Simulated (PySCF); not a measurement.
PySCF input:

```python
from pyscf import gto, scf, dft

mol = gto.M(
    atom='''
    O     0.05868076    0.71529811   -0.05163121
    O     0.04226471   -0.60960507   -0.00105923
    H    -0.80756382   -0.84554439    0.42152350
    ''',
    basis='def2-tzvpd',
    charge=0,
    spin=1,
    verbose=4,
)

mf = dft.UKS(mol, xc='mn15').density_fit(auxbasis='def2-universal-jkfit')
mf.grids.level = 4
mf.conv_tol = 1e-9
mf.max_cycle = 100
mf.max_memory = 1500
mf.kernel()
if not mf.converged:
    mf = mf.newton()
    mf.kernel(mf.make_rdm1())
for _ in range(2):
    mo, _, stable, _ = mf.stability(return_status=True)
    if stable:
        break
    mf.kernel(mf.make_rdm1(mo, mf.mo_occ))
mf.analyze()
```

Question: Which total energy does the run end on?

Answer: -150.82414 Eh (MN15/def2-TZVPD).

It need not be the lowest isomer of its formula.
